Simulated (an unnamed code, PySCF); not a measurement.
Wanted: the gas-phase enthalpy of formation of FC(F)(F)C(F)(F)C(F)(F)F [1,1,1,2,2,3,3,3-octafluoropropane] at 298 K. Reaction (SMILES): FC(F)(F)C(F)(F)C(F)(F)F [1,1,1,2,2,3,3,3-octafluoropropane] + 9 C (CH4) -> 2 CC (C2H6) [ethane] + 8 CF (CH3F) [fluoromethane]; bond separation energy.

Geometries: B3LYP-D3(BJ)/def2-TZVP minima from the unnamed code, one conformer each, not searched for the lowest. Cores are frozen in the correlated levels unless marked. UHF or UKS for open shells. No spin-orbit coupling. Non-relativistic. Basis-set limits of correlation are two-point, X^-3; Hartree-Fock from the larger set. [CCSD(T)-MP2]/basis is that difference in the basis named. Thermal terms are rigid-rotor harmonic-oscillator values from B3LYP-D3(BJ) frequencies (unnamed code or PySCF) at 298.15 K and 1 atm. 1 Eh = 627.5095 kcal/mol. PBE is always shown; the other two functionals were drawn at random. The atomisation route leaves out scalar relativity and anharmonic zero-point terms, the atoms' spin-orbit terms, and in the frozen-core level the core correlation. Atomic data: G2/97 table in ASE.

Tabulated enthalpies of formation of the partners: C (CH4) -17.8 kcal/mol, ATcT 1.112; CC (C2H6) -20.0 kcal/mol, ATcT 1.112; CF (CH3F) -56.5 kcal/mol, ATcT 1.112.

```
level                                                       computed ΔH of the reaction (kcal/mol)  ΔHf by atomisation and measured atoms (kcal/mol)
----------------------------------------------------------  --------------------------------------  ------------------------------------------------
PBE/def2-TZVPD (unnamed code)                                                                       83.6                                            -480.9
B3LYP-D3(BJ)/def2-TZVPD (unnamed code + dftd3)                                                      77.5                                            -406.0
wB97M-V/def2-TZVPD (unnamed code)                                                                   89.3                                            -426.9
RI-MP2/CBS(cc-pVTZ,cc-pVQZ)+[CCSD(T)-MP2]/cc-pVTZ (unnamed code)                                    87.2                                            -421.8
```

### Question
Derive ΔHf from the reaction at each level, and compare how far the levels part by the two routes.

### Answer

The partners sum to -331.8 kcal/mol (products minus other reactants), so ΔHf = (-331.8 - ΔH):
- PBE/def2-TZVPD: -415.4
- B3LYP-D3(BJ)/def2-TZVPD: -409.3
- wB97M-V/def2-TZVPD: -421.1
- RI-MP2/CBS(cc-pVTZ,cc-pVQZ)+[CCSD(T)-MP2]/cc-pVTZ: -419.0
All levels span 11.8 kcal/mol by the reaction and 74.9 by atomisation; without PBE they span 11.8 and 20.9. The target has no sound value in the tables used.
